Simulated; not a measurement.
in.yaml

```yaml
crystal:
  periodic: [false, false, false]
  atoms:
    - {symbol: W, position_ang: [0.000000, 0.000000, 0.361868]}
    - {symbol: Si, position_ang: [0.000000, 0.000000, -2.153135]}
    - {symbol: H, position_ang: [0.000000, -1.223003, -3.003086]}
    - {symbol: H, position_ang: [0.000000, 1.223003, -3.003086]}
basis:
  gaussian: {orbitals: def2-SVP}
magnetization: {spin_polarized: true, initial_magnetization: 8}
hamiltonian: {xc: {name: PBE0}}
output: {orbitals: {seedname: orbitals}}
```

```sh
$ dft run in.yaml --threads 1 --pin off --events-out ev --progress --plain --max-ram 2393MiB
```

The program prints:

```
587 factors; integrals over basis functions are off by at most 1.2e-3 eV
mean field evaluation 1: about -9720.3153 eV, gradient 1.1e1 eV
mean field evaluation 2: about -9720.5917 eV, gradient 9.3e0 eV
mean field evaluation 4: about -9721.1102 eV, gradient 4.1e-1 eV
mean field evaluation 8: about -9721.1569 eV, gradient 4.6e-2 eV
mean field evaluation 16: about -9721.1569 eV, gradient 3.1e-5 eV
mean field -9721.15688582 eV, -357.2459263170 hartree, gradient 3.1e-5 eV, S^2 20.003201; 0 other end points of the search recorded, 0 dependent functions left out
reference -9721.15691457 eV, -357.2459273737 hartree; 19, 11 occupied and 41, 49 virtual orbitals, 587 factors
Total energy: -9721.15691457 eV, -357.2459273737 hartree
```

Ran on 1 thread of Arm Neoverse V2, shared host: 2.8 s wall, 0.13 GiB peak host memory.
